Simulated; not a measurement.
Input (CCSD(T)/aug-cc-pVTZ):

Input:
```yaml
crystal:
  periodic: [false, false, false]
  atoms:
    - {symbol: N, position_ang: [-1.12319503, 0.17225040, 0.04963958]}
    - {symbol: N, position_ang: [-0.07168734, -0.38274060, -0.13869766]}
    - {symbol: O, position_ang: [1.04552207, 0.18417893, 0.07792581]}
basis:
  gaussian:
    orbitals: aug-cc-pVTZ
magnetization: {spin_polarized: true, initial_magnetization: 2}
correlation: {method: ccsd_t, electrons: outside_noble_gas}
```

Output:

```
WARN dft: RAYON_NUM_THREADS=1 ignored (pool sized by the plan → 1); use --threads N
Functional definition: HF
integrals: 0.45 GiB planned
842 factors; integrals over basis functions are off by at most 8.2e-4 eV
mean field: 0.34 GiB planned
mean field evaluation 1: about -4995.7818 eV, gradient 1.9e1 eV
mean field evaluation 2: about -4995.7891 eV, gradient 1.9e1 eV
mean field evaluation 4: about -4998.0711 eV, gradient 4.2e0 eV
mean field evaluation 8: about -4998.4915 eV, gradient 4.2e-1 eV
mean field evaluation 16: about -4998.5635 eV, gradient 4.1e-1 eV
mean field evaluation 32: about -4998.4842 eV, gradient 4.2e-1 eV
mean field evaluation 64: about -4998.4499 eV, gradient 3.0e-1 eV
mean field evaluation 96: about -4998.3779 eV, gradient 7.5e-6 eV
mean field evaluation 128: about -4993.1809 eV, gradient 1.5e1 eV
mean field evaluation 160: about -4998.3779 eV, gradient 8.6e-3 eV
mean field evaluation 192: about -4994.9170 eV, gradient 2.3e0 eV
mean field evaluation 224: about -4994.4596 eV, gradient 6.2e-1 eV
mean field evaluation 256: about -4998.5704 eV, gradient 8.1e-3 eV
mean field -4998.57040219 eV, -183.6940741278 hartree, gradient 2.4e-6 eV, S^2 2.201896; 7 other end points of the search recorded, 0 dependent functions left out
determinant -4998.57040219 eV, -183.6940741278 hartree, with singles and doubles -5014.33695671 eV, -184.2734843194 hartree
determinant -4998.37793918 eV, -183.6870012427 hartree, with singles and doubles -5013.74671873 eV, -184.2517934739 hartree
determinant -4995.31386772 eV, -183.5743986934 hartree, with singles and doubles -5010.68671246 eV, -184.1393403175 hartree
determinant -4995.11399358 eV, -183.5670534543 hartree, with singles and doubles -5010.81433386 eV, -184.1440303174 hartree
3 core orbitals not correlated
reference -4998.57040219 eV, -183.6940741278 hartree; 9, 7 occupied and 126, 128 virtual orbitals, 842 factors
second order -14.71744126 eV of doubles, -0.00000000 eV of singles
coupled cluster: 1.22 GiB planned
cycle   1  -15.64809011 eV  change    -1.4e0 eV  update   2.7e-2
cycle   2  -15.70115226 eV  change   -5.3e-2 eV  update   8.3e-3
cycle   3  -15.70569054 eV  change   -4.5e-3 eV  update   4.8e-3
cycle   4  -15.71508958 eV  change   -9.4e-3 eV  update   2.5e-3
cycle   5  -15.72144359 eV  change   -6.4e-3 eV  update   1.4e-3
cycle   6  -15.72449399 eV  change   -3.1e-3 eV  update   6.5e-4
cycle   7  -15.72519978 eV  change   -7.1e-4 eV  update   2.5e-4
cycle   8  -15.72543112 eV  change   -2.3e-4 eV  update   1.0e-4
cycle   9  -15.72542712 eV  change    4.0e-6 eV  update   4.3e-5
cycle  10  -15.72539132 eV  change    3.6e-5 eV  update   2.0e-5
cycle  11  -15.72539330 eV  change   -2.0e-6 eV  update   1.0e-5
coupled cluster: 1.23 GiB planned
perturbative correction -0.80762476 eV, -0.0296796625 hartree
Total energy: -5015.10342025 eV, -184.3016513349 hartree
```

The determinant is spin-contaminated: <S^2> is 2.20 against 2.00 for a pure state.
